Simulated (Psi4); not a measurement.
**HF (hydrogen fluoride): CCSD(T)/6-311+G(d,p) (sweep point 7)**

What is the vertical ionisation energy of HF (hydrogen fluoride) at CCSD(T)/6-311+G** (sweep point 7)? 

The results are computed with Psi4 1.11.

### 1 Starting point

HF: 2 atoms, total charge 0, spin state singlet. SMILES: `F`. The shape is that of a PBE0-D4/def2-TZVP optimisation.

Bond lengths: F1–H2 0.920 Å.

### 2 A single-point energy at CCSD(T)/6-311+G(d,p) (sweep point 7)

run.py reads:

```python
import psi4

psi4.set_memory(1600000000)
psi4.set_num_threads(1)
psi4.core.set_output_file('output.dat', False)

mol = psi4.geometry("""
F     -0.390000     0.144600    -0.196400
H      0.390000    -0.144600     0.196400
symmetry c1
""")

psi4.set_options(dict(basis='6-311+G**', puream=True, scf_type='pk', num_frozen_docc=1))

e = psi4.energy("ccsd(t)", molecule=mol)
print('E =', round(e, 9))
for k, v in sorted(psi4.core.scalar_variables().items()):
    print(f'{k:45s} {v:18.10f}')
```

Command:

```sh
$ python run.py
```

output.dat:

```text
[...]
  Running in c1 symmetry.
[...]
  Nuclear repulsion =    5.176952311050555
[...]
  Multiplicity = 1
[...]
  Nalpha       = 5
  Nbeta        = 5
[...]
    Number of basis functions: 28
[...]
   @RHF iter   1:  -100.01295860763088   -3.90435e-01   1.19353e-02 ADIIS/DIIS
[...]
   @RHF iter   9:  -100.05262963801528   -1.03739e-12   4.18881e-09 DIIS
[...]
    Orbital Energies [Eh]
    ---------------------
    Doubly Occupied:
       1A    -26.299438     2A     -1.602906     3A     -0.769024
       4A     -0.650892     5A     -0.650892
[...]
  @RHF Final Energy:  -100.05262963801528
   => Energetics <=
    Nuclear Repulsion Energy =              5.1769523110505551
    One-Electron Energy =                -150.5128603200616908
    Two-Electron Energy =                  45.2832783709958733
    Total Energy =                       -100.0526296380152758
[...]
 Multipole Moments:
 ------------------------------------------------------------------------------------
     Multipole            Electronic (a.u.)      Nuclear  (a.u.)        Total (a.u.)
 ------------------------------------------------------------------------------------
 L = 1.  Multiply by 2.5417464519 to convert [e a0] to [Debye]
 Dipole X            :         -0.0000000           -0.0000000           -0.0000000
 Dipole Y            :          0.0000000            0.0000000            0.0000000
 Dipole Z            :         -0.0471157            0.8627082            0.8155925
 Magnitude           :                                                    0.8155925
[...]
      * MP2 total energy                      = -100.278782019503339
[...]
      * CCSD total energy                     = -100.280651601061933
[...]
      * CCSD(T) total energy                  = -100.284947190518210
```

On the terminal:

```text
E = -100.284947191
(T) CORRECTION ENERGY                              -0.0042955895
CC D1 DIAGNOSTIC                                    0.0179903893
CC D2 DIAGNOSTIC                                    0.1163444086
CC NEW D1 DIAGNOSTIC                                0.0179903893
CC T1 DIAGNOSTIC                                    0.0107810970
CCSD CORRELATION ENERGY                            -0.2280219630
CCSD DOUBLES ENERGY                                -0.2280219630
CCSD ITERATIONS                                    11.0000000000
CCSD OPPOSITE-SPIN CORRELATION ENERGY              -0.1749564992
CCSD SAME-SPIN CORRELATION ENERGY                  -0.0530654639
CCSD SINGLES ENERGY                                 0.0000000000
CCSD TOTAL ENERGY                                -100.2806516011
CCSD(T) CORRELATION ENERGY                         -0.2323175525
CCSD(T) TOTAL ENERGY                             -100.2849471905
CURRENT CORRELATION ENERGY                         -0.2323175525
CURRENT ENERGY                                   -100.2849471905
CURRENT REFERENCE ENERGY                         -100.0526296380
DD SOLVATION ENERGY                                 0.0000000000
HF KINETIC ENERGY                                  99.9894807557
HF POTENTIAL ENERGY                              -200.0421103937
HF TOTAL ENERGY                                  -100.0526296380
HF VIRIAL RATIO                                     2.0006315553
MP2 CORRELATION ENERGY                             -0.2261523815
MP2 DOUBLES ENERGY                                 -0.2261523815
MP2 OPPOSITE-SPIN CORRELATION ENERGY               -0.1658493973
MP2 SAME-SPIN CORRELATION ENERGY                   -0.0603029842
MP2 SINGLES ENERGY                                 -0.0000000000
MP2 TOTAL ENERGY                                 -100.2787820195
NUCLEAR REPULSION ENERGY                            5.1769523111
ONE-ELECTRON ENERGY                              -150.5128603201
PCM POLARIZATION ENERGY                             0.0000000000
PE ENERGY                                           0.0000000000
SCF ITERATION ENERGY                             -100.0526296380
SCF ITERATIONS                                      9.0000000000
SCF TOTAL ENERGY                                 -100.0526296380
TWO-ELECTRON ENERGY                                45.2832783710
```

It took 2.7 s on 1 thread of AMD EPYC 9R45 (Zen 5), shared host; peak memory 0.2 GiB.

### 3 The doublet cation at the same level

run.py reads:

```python
import psi4

psi4.set_memory('1600 MB')
psi4.set_num_threads(1)
psi4.core.set_output_file('fh.out', False)

molecule = psi4.geometry("""
1 2
F     -0.390000     0.144600    -0.196400
H      0.390000    -0.144600     0.196400
symmetry c1
""")

psi4.set_options({
    'basis': '6-311+G**',
    'reference': 'uhf',
    'puream': True,
    'scf_type': 'pk',
    'num_frozen_docc': 1,
    'maxiter': 150,
})

E, wfn = psi4.energy('ccsd(t)', return_wfn=True)
print(f'ccsd(t) energy: {E:.10f} Eh')
```

Command:

```sh
$ python run.py
```

fh.out:

```text
[...]
  Running in c1 symmetry.
[...]
  Nuclear repulsion =    5.176952311050555
[...]
  Multiplicity = 2
[...]
  Nalpha       = 5
  Nbeta        = 4
[...]
    Number of basis functions: 28
[...]
   @UHF iter   1:   -99.46742858456207    1.55095e-01   1.35795e-02 DIIS/ADIIS
[...]
   @UHF iter  11:   -99.52380719862677   -3.12639e-13   1.97994e-09 DIIS
[...]
   @S^2 Observed:                7.536374023E-01
[...]
    Orbital Energies [Eh]
    ---------------------
    Alpha Occupied:
       1A    -26.983530     2A     -2.265894     3A     -1.384656
       4A     -1.373363     5A     -1.269863
    Alpha Virtual:
       6A     -0.197014     7A     -0.009389     8A     -0.002671
       9A      0.005193    10A      0.113845    11A      0.185939
      12A      0.975670    13A      1.023341    14A      1.069817
      15A      1.157545    16A      1.181846    17A      1.464218
      18A      1.835377    19A      2.197115    20A      3.549852
      21A      3.549979    22A      3.817373    23A      3.894813
      24A      4.677499    25A      6.177941    26A      6.269229
[...]
  @UHF Final Energy:   -99.52380719862677
   => Energetics <=
    Nuclear Repulsion Energy =              5.1769523110505551
    One-Electron Energy =                -144.5877210781680446
    Two-Electron Energy =                  39.8869615684907259
    Total Energy =                        -99.5238071986267698
  UHF NO Occupations:
  HONO-2 :    3  A 1.9996043
  HONO-1 :    4  A 1.9987552
[...]
 Multipole Moments:
 ------------------------------------------------------------------------------------
     Multipole            Electronic (a.u.)      Nuclear  (a.u.)        Total (a.u.)
 ------------------------------------------------------------------------------------
 L = 1.  Multiply by 2.5417464519 to convert [e a0] to [Debye]
 Dipole X            :          0.0000000           -0.0000000            0.0000000
 Dipole Y            :          0.0000000            0.0000000            0.0000000
 Dipole Z            :          0.1066830            0.8627082            0.9693912
 Magnitude           :                                                    0.9693912
[...]
      * MP2 total energy                      =  -99.687488037746618
[...]
      * CCSD total energy                     =  -99.699351941867420
[...]
      * CCSD(T) total energy                     =  -99.701623887517343
```

The script printed:

```text
ccsd(t) energy: -99.7016238875 Eh
```

Run time: 3 s. Hardware: 1 thread of AMD EPYC 9R45 (Zen 5), shared host; peak memory 0.2 GiB.

### 4 Results

At CCSD(T)/6-311+G** (sweep point 7), 1 core orbital frozen:

| quantity | value |
| --- | --- |
| singlet HF: total energy | -100.28495 Eh |
| singlet HF: HOMO energy (Hartree–Fock orbitals) | -17.71 eV |
| singlet HF: LUMO energy (Hartree–Fock orbitals) | 3.11 eV |
| singlet HF: HOMO–LUMO gap (Hartree–Fock orbitals) | 20.82 eV |
| singlet HF: correlation energy (1 core orbital frozen) | -232.3 mEh |
| singlet HF: (T) correction | -4.30 mEh |
| singlet HF: T1 diagnostic | 0.011 |
| doublet cation: total energy | -99.70162 Eh |
| doublet cation: HOMO energy (Hartree–Fock orbitals) (highest over α and β) | -33.00 eV |
| doublet cation: LUMO energy (Hartree–Fock orbitals) (lowest over α and β) | -11.84 eV |
| doublet cation: correlation energy (1 core orbital frozen) | -177.8 mEh |
| doublet cation: (T) correction | -2.27 mEh |
| doublet cation: ⟨S²⟩ of the reference determinant | 0.754 |
| doublet cation: T1 diagnostic | 0.009 |
| vertical ionisation energy (to the doublet cation) | 15.873 eV |

**Reading.** Removing an electron at fixed nuclei costs 15.87 eV (1532 kJ/mol). The triples (singlet HF) make up 1.8 % of the correlation energy. The triples (doublet cation) make up 1.3 % of the correlation energy.
